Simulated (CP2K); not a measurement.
# N2O (SMILES N#[N+][O-]) at DFTB2, part 2 of 2

CP2K 2026.2. Earlier steps stand in the parts before.

### 3 The distorted shape, same level

molecule.inp reads:

```
&GLOBAL
 PROJECT molecule
 RUN_TYPE ENERGY
 PRINT_LEVEL MEDIUM
&END GLOBAL

&FORCE_EVAL
 METHOD QUICKSTEP
 &DFT
  CHARGE 0
  MULTIPLICITY 1
  # Quickstep
  &QS
   METHOD DFTB
   EPS_DEFAULT 1.0E-10
   &DFTB
    SELF_CONSISTENT T
    &PARAMETER
     PARAM_FILE_PATH DFTB/scc
     PARAM_FILE_NAME scc_parameter
     UFF_FORCE_FIELD uff_table
    &END PARAMETER
   &END DFTB
  &END QS
  # no periodic images
  &POISSON
   PERIODIC NONE
   POISSON_SOLVER ANALYTIC
  &END POISSON
  &SCF
   SCF_GUESS ATOMIC
   EPS_SCF 1.0E-07
   MAX_SCF 40
   &OT ON
    MINIMIZER CG
    PRECONDITIONER FULL_SINGLE_INVERSE
   &END OT
   &OUTER_SCF
    EPS_SCF 1.0E-07
    MAX_SCF 10
   &END OUTER_SCF
  &END SCF
  &PRINT
   &MOMENTS
    PERIODIC F
    REFERENCE COM
    MAX_MOMENT 1
   &END MOMENTS
   &MO_CUBES
    NLUMO 3
    NHOMO -1
    WRITE_CUBE F
   &END MO_CUBES
   &HIRSHFELD OFF
   &END HIRSHFELD
  &END PRINT
 &END DFT
 # structure
 &SUBSYS
  &CELL
   ABC [angstrom] 9.7 11.3 8.5
   PERIODIC NONE
  &END CELL
  &COORD
   UNIT bohr
   N     -2.1654731     4.2377071    -0.7107373
   N     -1.2143739     2.3767048    -0.3987436
   O      0.9828466    -1.9233632     0.3225762
  &END COORD
  &TOPOLOGY
   &CENTER_COORDINATES
   &END CENTER_COORDINATES
  &END TOPOLOGY
 &END SUBSYS
&END FORCE_EVAL
```

Launch:

```
$ OMP_NUM_THREADS=1 cp2k.psmp -i molecule.inp > molecule.out 2>&1
```

Output:

```text
CP2K| version string:                                       CP2K version 2026.2
 CP2K| Input file name                                              molecule.inp

 GLOBAL| Basis set file name                                           BASIS_SET
 GLOBAL| Potential file name                                           POTENTIAL
 GLOBAL| Coordinate file name                                      __STD_INPUT__
 GLOBAL| Method name                                                        CP2K
 GLOBAL| Project name                                                   molecule
 GLOBAL| Run type                                                         ENERGY
 GLOBAL| FFT library                                                       FFTW3
 GLOBAL| Diagonalization library                                       ScaLAPACK
 GLOBAL| Global print level                                               MEDIUM
 GLOBAL| Total number of message passing processes                             1
 GLOBAL| Number of threads for this process                                    1
 GLOBAL| CPU model name                                            AMD EPYC 9R14

 CELL| Volume [angstrom^3]:                                           931.685000
 CELL| Vector a [angstrom]:       9.700     0.000     0.000   |a| =     9.700000
 CELL| Vector b [angstrom]:       0.000    11.300     0.000   |b| =    11.300000
 CELL| Vector c [angstrom]:       0.000     0.000     8.500   |c| =     8.500000
 CELL| Angle (b,c), alpha [degree]:                                    90.000000
 CELL| Angle (a,c), beta  [degree]:                                    90.000000
 CELL| Angle (a,b), gamma [degree]:                                    90.000000
 CELL| Numerically orthorhombic:                                             YES
 CELL| Periodicity                                                          NONE

 GENERATE|  Preliminary Number of Bonds generated:                             0
 GENERATE|  Achieved consistency in connectivity generation.

 ATOMIC KIND INFORMATION

  1. Atomic kind: N                                     Number of atoms:       2

     AE Potential information for                                       Nitrogen
       Gaussian exponent of the core charge distribution:               3.555556
       Electronic configuration (s p d ...):                       4   3   0   0

  2. Atomic kind: O                                     Number of atoms:       1

     AE Potential information for                                         Oxygen
       Gaussian exponent of the core charge distribution:               3.753049
       Electronic configuration (s p d ...):                       4   4   0   0

 MOLECULE KIND INFORMATION

 All atoms are their own molecule, skipping detailed information

 TOTAL NUMBERS AND MAXIMUM NUMBERS

  Total number of            - Atomic kinds:                                   2
                             - Atoms:                                          3
                             - Shell sets:                                     0
                             - Shells:                                         6
                             - Primitive Cartesian functions:                  0
                             - Cartesian basis functions:                     12
                             - Spherical basis functions:                     12

  Maximum angular momentum of the orbital basis functions:                     1

  LRI_AUX Basis:
  Total number of            - Shell sets:                                     0
                             - Shells:                                         6
                             - Primitive Cartesian functions:                  0
                             - Cartesian basis functions:                     12
                             - Spherical basis functions:                     12
                               Maximum angular momentum                        1

  RI_HXC Basis:
  Total number of            - Shell sets:                                     0
                             - Shells:                                         6
                             - Primitive Cartesian functions:                  0
                             - Cartesian basis functions:                     12
                             - Spherical basis functions:                     12
                               Maximum angular momentum                        1

  AUX_FIT ADMM-Basis:
  Total number of            - Shell sets:                                     0
                             - Shells:                                         6
                             - Primitive Cartesian functions:                  0
                             - Cartesian basis functions:                     12
                             - Spherical basis functions:                     12
                               Maximum angular momentum                        1

  Nuclear Basis:
  Total number of            - Quantum atomic kinds:                           0
                             - Quantum atoms:                                  0
                             - Shell sets:                                     0
                             - Shells:                                         6
                             - Primitive Cartesian functions:                  0
                             - Cartesian basis functions:                     12
                             - Spherical basis functions:                     12
                               Maximum angular momentum                        1

 MODULE QUICKSTEP: ATOMIC COORDINATES IN ANGSTROM

   Atom Kind Element         X             Y             Z       Z(eff)     Mass
      1    1 N     7      4.016990      7.280149      3.976597   5.0000  14.0067
      2    1 N     7      4.520291      6.295349      4.141697   5.0000  14.0067
      3    2 O     8      5.683010      4.019851      4.523403   6.0000  15.9994

 SCF PARAMETERS         Density guess:                                    ATOMIC
                        --------------------------------------------------------
                        max_scf:                                              40
                        max_scf_history:                                       0
                        max_diis:                                              4
                        --------------------------------------------------------
                        eps_scf:                                        1.00E-07
                        eps_scf_history:                                0.00E+00
                        eps_diis:                                       0.00E+00
                        eps_eigval:                                     1.00E-05
                        --------------------------------------------------------
                        level_shift [a.u.]:                             0.000000
                        --------------------------------------------------------
                        Outer loop SCF in use
                        No variables optimised in outer loop
                        eps_scf                                         1.00E-07
                        max_scf                                               10
                        No outer loop optimization
                        step_size                                       5.00E-01

 PW_GRID| Information for grid number                                          1
 PW_GRID| Cutoff [a.u.]                                                      1.0
 PW_GRID| spherical cutoff:                                                   NO
 PW_GRID|   Bounds   1             -4       4                Points:           9
 PW_GRID|   Bounds   2             -4       4                Points:           9
 PW_GRID|   Bounds   3             -4       3                Points:           8
 PW_GRID| Volume element (a.u.^3)   9.703         Volume (a.u.^3)      6287.3221
 PW_GRID| Grid span                                                    FULLSPACE

 POISSON| Solver                                                        ANALYTIC
 POISSON| Periodicity                                                       NONE

 Extrapolation method: initial_guess

 Number of electrons:                                                         16
 Number of occupied orbitals:                                                  8
 Number of molecular orbitals:                                                 8

 Number of orbital functions:                                                 12
 Number of independent orbital functions:                                     12

 SCF WAVEFUNCTION OPTIMIZATION

  ----------------------------------- OT ---------------------------------------
  Minimizer      : CG                  : conjugate gradient
  Preconditioner : FULL_SINGLE_INVERSE : inversion of
                                         H + eS - 2*(Sc)(c^T*H*c+const)(Sc)^T
  Precond_solver : DEFAULT
  Line search    : 2PNT                : 2 energies, one gradient
  stepsize       :    0.08000000                  energy_gap     :    0.08000000
  eps_taylor     :   0.10000E-15                  max_taylor     :             4
  ----------------------------------- OT ---------------------------------------

  Step     Update method      Time    Convergence         Total energy    Change
  ------------------------------------------------------------------------------
     1 OT CG       0.80E-01    0.0     0.33674313        -7.1462592544 -7.15E+00
     - OT LS       0.10E+00    0.0                       -7.6825731280
     2 OT CG       0.10E+00    0.0     0.21158506        -7.6666704594 -5.20E-01
     - OT LS       0.56E-01    0.0                       -7.6892849397
     3 OT CG       0.56E-01    0.0     0.16586285        -7.7464847696 -7.98E-02
     - OT LS       0.61E-01    0.0                       -7.8268341705
     4 OT CG       0.61E-01    0.0     0.05636378        -7.8270164991 -8.05E-02
     - OT LS       0.11E+00    0.0                       -7.8402132724
     5 OT CG       0.11E+00    0.0     0.02807510        -7.8438646254 -1.68E-02
     - OT LS       0.11E+00    0.0                       -7.8481884979
     6 OT CG       0.11E+00    0.0     0.01624705        -7.8481886003 -4.32E-03
     - OT LS       0.91E-01    0.0                       -7.8492581569
     7 OT CG       0.91E-01    0.0     0.00915447        -7.8493358025 -1.15E-03
     - OT LS       0.92E-01    0.0                       -7.8497072316
     8 OT CG       0.92E-01    0.0     0.00389308        -7.8497073332 -3.72E-04
     - OT LS       0.19E+00    0.0                       -7.8498083728
[... 55 lines of this table left out ...]
     - OT LS       0.11E+00    0.0                       -7.8571229144
    37 OT CG       0.11E+00    0.0     0.00088998        -7.8571340531 -8.50E-06
     - OT LS       0.19E+00    0.0                       -7.8571398036
    38 OT CG       0.19E+00    0.0     0.00048115        -7.8571411722 -7.12E-06
     - OT LS       0.19E+00    0.0                       -7.8571432898
    39 OT CG       0.19E+00    0.0     0.00046193        -7.8571432905 -2.12E-06
     - OT LS       0.12E+00    0.0                       -7.8571439639
    40 OT CG       0.12E+00    0.0     0.00024452        -7.8571444699 -1.18E-06

  Leaving inner SCF loop after reaching    40 steps.

  Core Hamiltonian energy:                                     -8.22758268869445
  Repulsive potential energy:                                   0.36903291710936
  Electronic energy:                                            0.00140530173002
  Dispersion energy:                                            0.00000000000000

  Total energy:                                                -7.85714446985507

  outer SCF iter =    1 RMS gradient =   0.24E-03 energy =         -7.8571444699

  ----------------------------------- OT ---------------------------------------
  Minimizer      : CG                  : conjugate gradient
  Preconditioner : FULL_SINGLE_INVERSE : inversion of
                                         H + eS - 2*(Sc)(c^T*H*c+const)(Sc)^T
  Precond_solver : DEFAULT
  Line search    : 2PNT                : 2 energies, one gradient
  stepsize       :    0.08000000                  energy_gap     :    0.08000000
  eps_taylor     :   0.10000E-15                  max_taylor     :             4
  ----------------------------------- OT ---------------------------------------

  Step     Update method      Time    Convergence         Total energy    Change
  ------------------------------------------------------------------------------
     1 OT CG       0.80E-01    0.0     0.00022312        -7.8571449383 -4.68E-07
     - OT LS       0.17E+00    0.0                       -7.8571452284
     2 OT CG       0.17E+00    0.0     0.00025331        -7.8571453345 -3.96E-07
     - OT LS       0.92E-01    0.0                       -7.8571454390
     3 OT CG       0.92E-01    0.0     0.00025285        -7.8571456189 -2.84E-07
     - OT LS       0.24E+00    0.0                       -7.8571460749
     4 OT CG       0.24E+00    0.0     0.00030584        -7.8571463434 -7.24E-07
     - OT LS       0.23E+00    0.0                       -7.8571473747
     5 OT CG       0.23E+00    0.0     0.00053469        -7.8571473755 -1.03E-06
     - OT LS       0.10E+00    0.0                       -7.8571466642
     6 OT CG       0.10E+00    0.0     0.00032673        -7.8571487932 -1.42E-06
     - OT LS       0.18E+00    0.0                       -7.8571495503
     7 OT CG       0.18E+00    0.0     0.00019918        -7.8571497224 -9.29E-07
     - OT LS       0.17E+00    0.0                       -7.8571500552
     8 OT CG       0.17E+00    0.0     0.00005282        -7.8571500556 -3.33E-07
     - OT LS       0.16E+00    0.0                       -7.8571500773
[... 15 lines of this table left out ...]
     - OT LS       0.87E-01    0.0                       -7.8571500809
    17 OT CG       0.87E-01    0.0     0.00000042        -7.8571500809 -2.00E-12
     - OT LS       0.26E+00    0.0                       -7.8571500809
    18 OT CG       0.26E+00    0.0     0.00000042        -7.8571500809 -2.17E-12
     - OT LS       0.68E-01    0.0                       -7.8571500809
    19 OT CG       0.68E-01    0.0     0.00000023        -7.8571500809 -5.60E-13
     - OT LS       0.67E-01    0.0                       -7.8571500809
    20 OT CG       0.67E-01    0.0     0.00000006        -7.8571500809 -1.78E-13

  *** SCF run converged in    20 steps ***

  Core Hamiltonian energy:                                     -8.22759650664220
  Repulsive potential energy:                                   0.36903291710936
  Electronic energy:                                            0.00141350859962
  Dispersion energy:                                            0.00000000000000

  Total energy:                                                -7.85715008093322

  outer SCF iter =    2 RMS gradient =   0.57E-07 energy =         -7.8571500809
  outer SCF loop converged in   2 iterations or  118 steps

 MULLIKEN POPULATION ANALYSIS

  # Atom   Element   Kind        Atomic population                    Net charge
       1                1                 4.982782                      0.017218
       2                1                 4.949996                      0.050004
       3                2                 6.067222                     -0.067222
 # Total charge                          16.000000                     -0.000000

 TB_DIPOLE| Dipole type                                             non-periodic
 TB_DIPOLE| Ref. Point [Bohr]       9.03815880      10.92558597       7.98959566
 TB_DIPOLE| Moment [a.u.]          -0.16407737       0.32110150      -0.05386040
 TB_DIPOLE| Moment [Debye]         -0.41704305       0.81615853      -0.13689947
 TB_DIPOLE| Derivative [a.u.]       0.00000000       0.00000000       0.00000000

 *** WARNING in qs_scf_post_tb.F:608 :: Printing of MO cube files not ***
 *** implemented for TB methods.                                      ***

 ENERGY| Total FORCE_EVAL ( QS ) energy [hartree]             -7.857150080933216

 MEMORY| Estimated peak process memory [MiB]                                 188

 -------------------------------------------------------------------------------
 ----                             MULTIGRID INFO                            ----
 -------------------------------------------------------------------------------
 total grid count     :             0              cutoff [a.u.]            1.00

 -------------------------------------------------------------------------------
 -                                                                             -
 -                                T I M I N G                                  -
 -                                                                             -
 -------------------------------------------------------------------------------
 SUBROUTINE                       CALLS  ASD         SELF TIME        TOTAL TIME
                                MAXIMUM       AVERAGE  MAXIMUM  AVERAGE  MAXIMUM
 CP2K                                 1  1.0    0.003    0.003    0.546    0.546
 qs_energies                          1  2.0    0.000    0.000    0.533    0.533
 scf_env_do_scf                       1  3.0    0.000    0.000    0.530    0.530
 scf_env_do_scf_inner_loop          118  4.0    0.003    0.003    0.520    0.520
 qs_scf_new_mos                     118  5.0    0.000    0.000    0.493    0.493
 qs_scf_loop_do_ot                  118  6.0    0.000    0.000    0.493    0.493
 ot_scf_mini                        118  7.0    0.001    0.001    0.462    0.462
 dbcsr_multiply_generic            1735  9.8    0.025    0.025    0.431    0.431
 ot_mini                            118  8.0    0.000    0.000    0.234    0.234
 qs_ot_get_derivative                60  9.0    0.000    0.000    0.211    0.211
 make_m2s                          3470 10.8    0.012    0.012    0.201    0.201
 qs_ot_get_p                        120  8.0    0.000    0.000    0.145    0.145
 make_images                       3470 11.8    0.038    0.038    0.119    0.119
 multiply_cannon                   1735 10.8    0.065    0.065    0.109    0.109
 qs_ot_get_derivative_diag           39 10.0    0.000    0.000    0.104    0.104
 -------------------------------------------------------------------------------

 -------------------------------------------------------------------------------
```

Run time: 1.4 s. Hardware: 1 thread of AMD EPYC 9R14 (Zen 4), shared host; peak memory 0.19 GiB.

### 4 Results

This closing draws on all 2 parts.

At DFTB2:

| quantity | value |
| --- | --- |
| first shape: total energy | -8.05206 Eh |
| first shape: dipole moment (from atomic charges alone) | 0.06 D |
| distorted shape: total energy | -7.85715 Eh |
| distorted shape: dipole moment (from atomic charges alone) | 0.93 D |
| energy change with the N2–O3 bond stretched from 1.174 to 2.584 Å | 5.304 eV |

What this shows: One bond (distorted shape) is far stretched, which a spin-restricted single reference describes badly. With the N2–O3 bond stretched from 1.174 to 2.584 Å the energy rises by 5.30 eV (122 kcal/mol). The first shape isn't relaxed at this level, so the change isn't measured from a minimum. A restricted reference can't describe the breaking bond well at this length. The dipole (first shape) comes from point charges on the atoms alone, without atomic dipoles, so it is partial. The dipole (distorted shape) comes from point charges on the atoms alone, without atomic dipoles, so it is partial.
